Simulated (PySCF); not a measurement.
Shapes and spin states of C₄

Computed with PySCF, PBE0, basis C def2-TZVP (no relativity, density fitting).

Relaxations began from a few typed shapes and spin states; open shells are unrestricted. The search is not exhaustive: other isomers or separated fragments can lie lower, and high-lying points may rest on an excited occupation.

**Question.** Which is the lowest minimum found?
A. triplet D2d: C–C 1.430 Å (×4), C–C 1.937 Å (×2); C–C–C 47.4° (×8), C–C–C 85.3° (×4)
B. singlet (closed shell, unstable to spin polarisation) D2h: C–C 1.440 Å (×4), C–C 1.484 Å; C–C–C 59.0° (×4), C–C–C 62.0° (×2), C–C–C 118.0° (×2)
C. singlet (closed shell, unstable to spin polarisation) D2h: C–C 1.358 Å (×2), C–C 1.580 Å (×2); C–C–C 90.0° (×4)
D. broken-symmetry Ms = 0 (⟨S²⟩ 0.24) D2h: C–C 1.438 Å (×4), C–C 1.490 Å; C–C–C 58.8° (×4), C–C–C 62.4° (×2), C–C–C 117.6° (×2)

**Answer.** D. The others lie at 1.7 (singlet D2h), 112.3 (triplet D2d), 242.4 (singlet D2h, a saddle point) kJ/mol above it.

For the lowest minimum: the determinant is spin-contaminated (⟨S²⟩ = 0.24, pure value 0.00). The spin densities have lower symmetry than the nuclear frame.

Timing: 4 timed runs behind this (inputs of 4 atoms) took 16 to 44 s of wall time each, on 2 to 4 threads of Arm Neoverse V1. The hosts were shared, so the times are rough.
